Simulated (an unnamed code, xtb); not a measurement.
Breaking the Be1–H2 bond in BeH (multiplicity 2 held). Energies count from the point at 1.347 Å.


U- levels take the lowest unrestricted solution at each point, which mixes spins at long bonds. Active spaces are followed from rest. Full CI gives the lowest state of the spin. Curves can end on different states.

Frozen-core correlation.

Programs: unnamed code (Gaussian orbitals); xtb for the GFN methods. Values without a source in brackets are computed. The GFN methods have no spin term and hold the electronic entropy of 300 K.

```csv
level,energy at R = 5.390 Å (eV)
GFN2-xTB,3.499
U-HF/cc-pVDZ,2.120
U-MP2/cc-pVDZ,2.261
U-CCSD/cc-pVDZ,1.953
"CASSCF(3,5)/cc-pVDZ",1.640
"SC-NEVPT2 on CASSCF(3,5)/cc-pVDZ",?
"FIC-NEVPT4(SD) on CASSCF(3,5)/cc-pVDZ",1.904
"FIC-MRCISD+Q on CASSCF(3,5)/cc-pVDZ",1.941
FCI/cc-pVDZ,1.969
```

Q: What belongs in the gaps?

A: 
- SC-NEVPT2 on CASSCF(3,5)/cc-pVDZ, energy at R = 5.390 Å (eV): 1.813

Doubts at one or more of the structures used: T1 above 0.05 (U-CCSD/cc-pVDZ).

The unnamed code is a program for electronic structure.
